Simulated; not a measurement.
C3H5NO can be A, `CC(O)C#N`, or B, `NC1CC1=O`.

Program: an electronic-structure code. Geometries: PBE0-D4/def2-TZVP. ΔE: electronic, gas phase. CCSD(T)/CBS is the MP2 limit (def2-TZVPP, def2-QZVPP) plus CCSD(T) − MP2 in def2-TZVPP, frozen cores. Functionals use def2-TZVPP. One conformer a species, not always the lowest.

Question: Which isomer does CCSD(T)/CBS put lower? Give the gap. (An estimate is asked.)

Answer: The calculation gave: A, by 150.7 kJ/mol.

Question: Give E(B) − E(A) in kJ/mol with MP2/def2-TZVPP, CCSD(T)/def2-SVP, CCSD(T)/def2-TZVPP, r2SCAN-D4, PBE-D4, CCSD/def2-TZVPP, ωB97M-V. (Estimate.)

Answer: The calculation gave: MP2/def2-TZVPP 158.3, CCSD(T)/def2-SVP 151.0, CCSD(T)/def2-TZVPP 155.2, r2SCAN-D4 121.5, PBE-D4 107.8, CCSD/def2-TZVPP 157.5, ωB97M-V 136.7. None reverses the order clearly.

Question: Does the order hold for the free energy at 298.15 K (harmonic terms from PBE0-D4)? (Best estimate.)

Answer: The calculation gave: Yes: G(B) − G(A) = +149.7 kJ/mol, for one conformer each.

Largest T1 diagnostic: 0.014.

Leaving LDA and LC-ωPBE aside and taking each functional with its dispersion term where it has one, the values, not all of them listed here, spread over 40.7 kJ/mol, from PBE-D4 to B2PLYP. LDA lies −20.6 kJ/mol from PBE without D4. From PBE to PBE0 (25 % exact exchange), in def2-TZVPP and without D4, E(B) − E(A) moves by +5.7 kJ/mol.

Wall-clock times of runs on species here (10 atoms): LC-wPBE/def2-TZVPP single point (2 runs), 3.3 s each; r2SCAN-D4/def2-TZVPP single point (2 runs), 6 to 6.5 s each; MP2/def2-QZVPP single point (2 runs), 30 s each; PBE0-D4/def2-TZVP vibrational analysis (2 runs), 2.9 to 3 min each. They ran on 2 threads of Arm Neoverse V1. The hosts were shared, and the program was a development build.
